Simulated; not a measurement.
**Worked example: the barrier**

An elementary step of C$_{2}$H$_{5}$ClF (charge -1), singlet ([C₂H₅F ([CH3][CH2][F]) + Cl]⁻ → [C₂H₅Cl ([CH3][CH2][Cl]) + F]⁻; bonds formed: C2–Cl4; bonds broken: F1–C2). “Start” is the structure reached by relaxing down from the saddle towards the reactants; PBE0-D4/def2-TZVPD structures. The saddle:

```json
{"atom": "F1", "x (Å)": "-1.1053", "y (Å)": "-1.7715", "z (Å)": "0.5580"}
{"atom": "C2", "x (Å)": "-0.0493", "y (Å)": "0.0094", "z (Å)": "0.6094"}
{"atom": "C3", "x (Å)": "0.1090", "y (Å)": "0.0520", "z (Å)": "-0.8735"}
{"atom": "Cl4", "x (Å)": "0.9908", "y (Å)": "1.8320", "z (Å)": "1.1556"}
{"atom": "H5", "x (Å)": "0.5953", "y (Å)": "-0.6113", "z (Å)": "1.2015"}
{"atom": "H6", "x (Å)": "-0.9707", "y (Å)": "0.3257", "z (Å)": "1.0603"}
{"atom": "H7", "x (Å)": "1.1638", "y (Å)": "0.0330", "z (Å)": "-1.1540"}
{"atom": "H8", "x (Å)": "-0.3350", "y (Å)": "0.9593", "z (Å)": "-1.2874"}
{"atom": "H9", "x (Å)": "-0.3988", "y (Å)": "-0.8286", "z (Å)": "-1.2700"}
```

Computed with an electronic-structure code (basis: def2-TZVPPD and def2-QZVPPD); correlated methods freeze the cores.

Energies in eV:

| quantity | saddle | start |
| --- | --- | --- |
| Hartree–Fock, triple zeta (X = 3) | -17351.70577 | -17353.64442 |
| Hartree–Fock, quadruple zeta (X = 4) | -17352.22815 | -17354.17464 |
| MP2 correlation, X = 3 | -22.76194 | -22.24312 |
| MP2 correlation, X = 4 | -24.52322 | -24.00439 |
| CCSD(T) correlation, X = 3 | -24.74220 | -24.22250 |

Question: Work out the barrier at the basis limit: extrapolate Hartree–Fock as E(X) = E∞ + A exp(−7.88 √X) and the MP2 correlation as E(X) = E∞ + B X^−2.97 (the exponents that Neese and Valeev fitted for def2-TZVPP and QZVPP, reused here for the diffuse sets), then add CCSD(T) − MP2 in triple zeta.

Answer: Each step is linear, so take the differences first (saddle − start): Hartree–Fock 1.93865 (X = 3) and 1.94649 (X = 4); MP2 correlation -0.51882 and -0.51883; CCSD(T) correlation -0.51970.
Two points give E∞ = E(4) + w [E(4) − E(3)], with w = 1/(exp(7.88 (2 − √3)) − 1) = 0.1377 for Hartree–Fock and w = 1/((4/3)^2.97 − 1) = 0.7407 for the correlation.
Hartree–Fock: 1.94649 + 0.1377 × 0.00784 = 1.9476 eV.
MP2 correlation: -0.51883 + 0.7407 × (-0.00001) = -0.5188 eV.
CCSD(T) − MP2: -0.51970 − (-0.51882) = -0.0009 eV.
Sum: 1.9476 + (-0.5188) + (-0.0009) = 1.4279 eV, or 32.93 kcal/mol. Plain CCSD(T) in triple zeta gives 1.4189 eV, so the larger basis shifts the result by 0.0090 eV.

The T1 diagnostic stays at or below 0.018.

Labels in which every atom is bracketed show which atoms are joined, not bond orders.

For scale, one of the runs: CCSD(T)/def2-TZVPPD, 250 basis functions, launched by `dft run in.yaml --threads 4 --pin off --events-out ev --progress --plain --max-ram 9574MiB`. Hardware: 4 CPU threads of a Oxide Virtual Turin-like, shared host. Wall time 79 s; peak host memory 5.4 GiB.
